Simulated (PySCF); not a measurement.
Donors bound to B(Cl)3. Gas-phase values, no solvent. One relaxed conformer stands for each flexible species; it need not be the lowest. Strings in code marks are SMILES.

All values below come from PBE-D3(BJ)/def2-TZVP // B3LYP-D3(BJ)/def2-SVP (PySCF 2.14.0). All candidates: neutral, multiplicity 1. Delta-SCF ions had no search for a lower state. 

```json
{
 "HOMO": "-6.75 eV",
 "vertical ionisation energy (Delta-SCF)": "9.69 eV",
 "LUMO": "-1.10 eV"
}
```

### Question
Which member has these values?
(A) [B(Cl)3(CH3CN)]
(B) [B(Cl)3(CH3OH)]
(C) `CC#N`
(D) `c1ccncc1`

### Answer
B, [B(Cl)3(CH3OH)]. The others give `CC#N`: -8.07 eV, 12.08 eV, -0.28 eV; [B(Cl)3(CH3CN)]: -6.32 eV, 9.20 eV, -2.53 eV; `c1ccncc1`: -5.84 eV, 9.26 eV, -1.80 eV
